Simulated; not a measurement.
The input, for the program:

```yaml
crystal:
  periodic: [false, false, false]
  atoms:
    - {symbol: Hf, position_ang: [0.000000, 0.000000, 1.080967]}
    - {symbol: H, position_ang: [0.000000, 0.000000, -4.123033]}
    - {symbol: H, position_ang: [0.000000, 0.000000, 3.042067]}
basis:
  gaussian: {orbitals: def2-SVP}
magnetization: {spin_polarized: true, initial_magnetization: 4}
hamiltonian: {xc: {name: r2SCAN0}}
```

```sh
$ dft run in.yaml --threads 1 --pin off --events-out ev --progress --plain --max-ram 2393MiB
```

Output:

```
463 factors; their error is unknown
mean field evaluation 1: about -1329.3343 eV, gradient 1.1e1 eV
mean field evaluation 2: about -1329.6498 eV, gradient 9.4e0 eV
mean field evaluation 4: about -1330.2805 eV, gradient 4.3e-1 eV
mean field evaluation 8: about -1330.3783 eV, gradient 5.2e-2 eV
mean field evaluation 16: about -1330.4516 eV, gradient 5.7e-1 eV
mean field evaluation 32: about -1330.9591 eV, gradient 1.9e-4 eV
mean field -1330.95912825 eV, -48.9118458068 hartree, gradient 4.2e-6 eV, S^2 6.003337; 8 other end points of the search recorded, 0 dependent functions left out
reference -1330.95915009 eV, -48.9118466093 hartree; 9, 5 occupied and 33, 37 virtual orbitals, 463 factors
Total energy: -1330.95915009 eV, -48.9118466093 hartree
```

Ran on 1 thread of Arm Neoverse V1, shared host: 12 s wall, 0.17 GiB peak host memory.
